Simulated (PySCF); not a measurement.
Input for PySCF:
```python
from pyscf import gto, scf, mp

mol = gto.Mole()
mol.atom = '''
    C     1.171918   -0.138615    0.233356
    C    -0.343595   -0.311089    0.153983
    O    -1.030453    0.589011   -0.500555
    H     1.620847   -0.948775    0.801442
    H     1.595240   -0.123791   -0.768607
    H     1.411591    0.810166    0.708457
    H    -0.766361   -0.421270    1.188289
    H    -0.587636   -1.330189   -0.249177
'''
mol.basis = 'def2-sv(p)'
mol.charge = -1
mol.spin = 0
mol.verbose = 4
mol.build()

mf = scf.RHF(mol)
mf.kernel()

pt = mp.MP2(mf)
pt.kernel()
print('E(MP2) = %.10f' % pt.e_tot)
```

Task: What SCF-reference Mulliken (on the basis functions themselves) charges in atom order does MP2/def2-SV(P) in PySCF give?

Result: C1 -0.30, C2 0.19, O3 -0.85, H4 0.02, H5 0.06, H6 0.06, H7 -0.09, H8 -0.09

Task: Estimate the SCF-reference HOMO energy that MP2/def2-SV(P) returns for this input.

Result: -1.92 eV

Task: Estimate the number of basis functions that MP2/def2-SV(P) returns for this input.

Result: 52

Task: Estimate the MP2 correlation energy that MP2/def2-SV(P) returns for this input.

Result: -0.4505 Eh

Task: Give the SCF-reference HOMO-LUMO gap at the level MP2/def2-SV(P).

Result: 11.78 eV (Hartree-Fock orbitals; the anion's LUMO is unbound and def2-SV(P) has no diffuse functions, so the basis sets this gap, and diffuse functions would shrink it)

Task: Estimate the total energy that MP2/def2-SV(P) returns for this input.

Result: -153.7472 Eh
